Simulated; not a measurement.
# One shape, several levels: MgNH2Cl (SMILES [NH2][Mg][Cl])

We compute a comparison of 6 runs (BLYP/def2-SVPD, HSE06/def2-SVPD, PBE/def2-SVPD, PBE0/def2-SVPD, revPBE/def2-SVPD, RPA@PBE/def2-SVPD) of MgNH2Cl. 

The calculation is run with an electronic-structure code.

78 further runs of the same task are left out: 78 set aside as unsound or not needed. Runs told in other sessions of the task aren't counted.

### 1 The structure to begin with

MgNH2Cl: 5 atoms, total charge 0, spin state singlet. As SMILES, `[NH2][Mg][Cl]`. One bond was lengthened or shortened from a relaxed shape.

Bond lengths: N1–Mg2 1.874 Å, Mg2–Cl3 2.184 Å, N1–H4 1.009 Å, N1–H5 1.160 Å. Angles: N1–Mg2–Cl3 180.0°, Mg2–N1–H4 126.3°, Mg2–N1–H5 126.3°, H4–N1–H5 107.3°.

### 2 The energy at BLYP/def2-SVPD (run 1)

The input, job.yaml:

```yaml
crystal:
  periodic: [false, false, false]
  atoms:
    - {symbol: "N", position_ang: [-0.524122, 0.584998, -0.332781]}
    - {symbol: Mg, position_ang: [0.718078, -0.521402, 0.529819]}
    - {symbol: Cl, position_ang: [2.165878, -1.810402, 1.535119]}
    - {symbol: H, position_ang: [-0.694122, 1.559498, -0.136281]}
    - {symbol: H, position_ang: [-1.241500, 0.275300, -1.190000]}
basis:
  gaussian:
    orbitals: def2-SVPD
hamiltonian:
  xc: {name: BLYP}
accuracy: high
output:
  orbitals: {seedname: orbitals}
```

On the command line:

```sh
$ dft run job.yaml --threads 1 --pin off --max-ram 2610MiB --events-out events.jsonl --progress --plain --runs-dir runs
```

The log of the run:

```text
Warning: RAYON_NUM_THREADS=1 ignored (pool sized by the plan → 1); use --threads N
Functional definition: BLYP
  name "BLYP"
  parameter beta = 0.0042
  parameter a = 0.04918
  parameter b = 0.132
  parameter c = 0.2533
  parameter d = 0.349
  exchange = b88_x(beta = beta)
  correlation = lyp_c(a = a, b = b, c = c, d = d)
1550 factors; integrals over basis functions are off by at most 3.7e-9 eV
mean field evaluation 1: about -19473.0623 eV, gradient 7.3e1 eV
mean field evaluation 2: about -19396.5526 eV, gradient 1.4e2 eV
mean field evaluation 4: about -19483.7377 eV, gradient 2.1e1 eV
mean field evaluation 8: about -19484.9200 eV, gradient 3.4e-1 eV
mean field evaluation 16: about -19484.9203 eV, gradient 1.4e-5 eV
mean field -19484.92033979 eV, -716.0576151341 hartree, gradient 9.5e-8 eV, S^2 0.000000; 0 other end points of the search recorded, 0 dependent functions left out
reference -19484.92039229 eV, -716.0576170633 hartree; 19, 19 occupied and 65, 65 virtual orbitals, 1550 factors
Total energy: -19484.92039229 eV, -716.0576170633 hartree
```

Wall time 5.1 s (1 thread of Arm Neoverse V1, shared host); peak memory 0.19 GiB.

### 3 The energy at HSE06/def2-SVPD (run 2)

The input, input.yaml:

```yaml
crystal:
  periodic: [false, false, false]
  atoms:
    - {symbol: N, position_ang: [-0.524122, 0.584998, -0.332781]}
    - {symbol: Mg, position_ang: [0.718078, -0.521402, 0.529819]}
    - {symbol: Cl, position_ang: [2.165878, -1.810402, 1.535119]}
    - {symbol: H, position_ang: [-0.694122, 1.559498, -0.136281]}
    - {symbol: H, position_ang: [-1.241500, 0.275300, -1.190000]}
basis:
  gaussian: {orbitals: def2-SVPD}
accuracy: high
hamiltonian: {xc: {name: HSE06}}
output: {orbitals: {seedname: orbitals}}
```

On the command line:

```sh
$ dft run input.yaml --threads 1 --pin off --max-ram 2610MiB --events-out events.jsonl --progress --plain --runs-dir runs
```

The log of the run:

```text
Warning: RAYON_NUM_THREADS=1 ignored (pool sized by the plan → 1); use --threads N
Functional definition: HSE06
  name "HSE06"
  parameter a = 0.25
  parameter omega = 0.11/bohr
  exchange = pbe_x - a*pbe_x_sr(omega) + a*exact_x_sr(omega)
  correlation = pbe_c
1550 factors; integrals over basis functions are off by at most 3.7e-9 eV
145 factors; integrals over basis functions are off by at most 1.4e-9 eV
mean field evaluation 1: about -19468.1630 eV, gradient 6.0e1 eV
mean field evaluation 2: about -19436.2747 eV, gradient 1.1e2 eV
mean field evaluation 4: about -19475.8529 eV, gradient 8.1e0 eV
mean field evaluation 8: about -19476.1197 eV, gradient 1.8e-1 eV
mean field evaluation 16: about -19476.1198 eV, gradient 6.0e-6 eV
mean field -19476.11979138 eV, -715.7342009450 hartree, gradient 4.0e-8 eV, S^2 0.000000; 0 other end points of the search recorded, 0 dependent functions left out
reference -19476.11979714 eV, -715.7342011569 hartree; 19, 19 occupied and 65, 65 virtual orbitals, 1550 factors
Total energy: -19476.11979714 eV, -715.7342011569 hartree
```

It took 7.2 s on 1 thread of Arm Neoverse V1, shared host; peak memory 0.24 GiB.

Runs 3 to 5 aren't shown in full; the table further down has their settings and results.

### 4 The energy at RPA@PBE/def2-SVPD (run 6)

The input, job.yaml:

```yaml
crystal:
  periodic: [false, false, false]
  atoms:
    - {symbol: N, position_ang: [-0.524122, 0.584998, -0.332781]}
    - {symbol: Mg, position_ang: [0.718078, -0.521402, 0.529819]}
    - {symbol: Cl, position_ang: [2.165878, -1.810402, 1.535119]}
    - {symbol: H, position_ang: [-0.694122, 1.559498, -0.136281]}
    - {symbol: H, position_ang: [-1.241500, 0.275300, -1.190000]}
basis:
  gaussian:
    orbitals: def2-SVPD
correlation:
  method: rpa
  frozen_orbitals: {Cl: 5, H: 0, Mg: 1, "N": 1}
accuracy: high
hamiltonian:
  xc: pbe
```

On the command line:

```sh
$ dft run job.yaml --threads 1 --pin off --max-ram 2610MiB --events-out events.jsonl --progress --plain --runs-dir runs
```

The log of the run, shortened:

```text
Warning: RAYON_NUM_THREADS=1 ignored (pool sized by the plan → 1); use --threads N
Functional definition: PBE
  name "PBE"
[...]
1550 factors; integrals over basis functions are off by at most 3.7e-9 eV
[...]
mean field -19474.95246248 eV, -715.6913023993 hartree, gradient 3.2e-8 eV, S^2 0.000000; 0 other end points of the search recorded, 0 dependent functions left out
7 core orbitals not correlated: weight in the atoms' cores, before any rotation towards them, 1.000 or more for the frozen orbitals, at most 0.000 for the correlated occupied ones
reference -19443.67334723 eV, -714.5418161155 hartree; 12, 12 occupied and 65, 65 virtual orbitals, 1550 factors
Total energy: -19459.97929098 eV, -715.1410484960 hartree
```

Wall time 8.4 s (1 thread of Arm Neoverse V1, shared host); peak memory 0.23 GiB.

### 5 All runs side by side

| run | level | frozen core orbitals | energy (Eh) | HOMO energy (eV) | LUMO energy (eV) | HOMO–LUMO gap (eV) | wall time |
| --- | --- | --- | --- | --- | --- | --- | --- |
| 1 | BLYP/def2-SVPD | – | -716.057617 | -5.25 | -2.03 | 3.22 | 5.1 s |
| 2 | HSE06/def2-SVPD | – | -715.734201 | -6.28 | -1.68 | 4.60 | 7.2 s |
| 3 | PBE/def2-SVPD | – | -715.691303 | -5.35 | -2.04 | 3.31 | 5.1 s |
| 4 | PBE0/def2-SVPD | – | -715.750373 | -6.69 | -1.33 | 5.36 | 6.3 s |
| 5 | revPBE/def2-SVPD | – | -715.926640 | -5.28 | -1.94 | 3.34 | 5.1 s |
| 6 | RPA@PBE/def2-SVPD | 7 | -715.141048 | – | – | – | 8.4 s |

### 6 Summary of results

```
                               quantity          value
                    run 6: total energy  -715.14105 Eh
run 6: RPA correlation energy (valence)     -599.2 mEh
```

What this shows: Over runs 1, 2, 3, 4, 5 the HOMO–LUMO gap runs from 3.22 eV (BLYP/def2-SVPD) to 5.36 eV (PBE0/def2-SVPD). Totals of different functionals can't be ranked against each other. All runs together took 37 s, the longest 8.4 s.
